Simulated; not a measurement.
System: cyanoethylene, C$_{3}$H$_{3}$N, net charge 0, singlet state. SMILES: C(C=C)#N
Structure (B3LYP-D3(BJ)/def2-TZVP minimum search):
```xyz
7

C     -0.1624    -1.6316     0.0047
C      0.5687    -0.5193    -0.0022
C     -0.0050     0.7858    -0.0018
H     -1.2435    -1.6002     0.0112
H      0.3125    -2.6029     0.0041
H      1.6516    -0.5573    -0.0087
N     -0.4469     1.8501    -0.0016
```
Charge 0, spin multiplicity 1.

Wanted: vertical triplet-singlet gap, E(triplet) - E(singlet), in eV. Terms: UHF or UKS for open shells; no spin-orbit coupling; 6-31G* and kin with 6d, 5d where marked; non-relativistic; dispersion terms only where a functional's name holds one; each state is the SCF solution reached for its charge and spin. First-principles rows: single points at B3LYP-D3(BJ) geometries. Levels can end on unlike triplets.

```
species            coefficient  E at B3LYP/6-31G*, Eh  E at PBE/def2-TZVPD, Eh
-----------------  -----------  ------------------------------  --------------------------------
charge 0, triplet           +1                      -170.69010                        -170.53989
charge 0, singlet           -1                      -170.83115                        -170.67907
```

 1 Eh = 27.2114 eV.

### Vertical gap at each level

- B3LYP/6-31G*: the sum of coefficient times E is 0.14105 Eh, or 3.838 eV. Result: 3.84 eV.
- PBE/def2-TZVPD: the sum of coefficient times E is 0.13918 Eh, or 3.787 eV. Result: 3.79 eV.
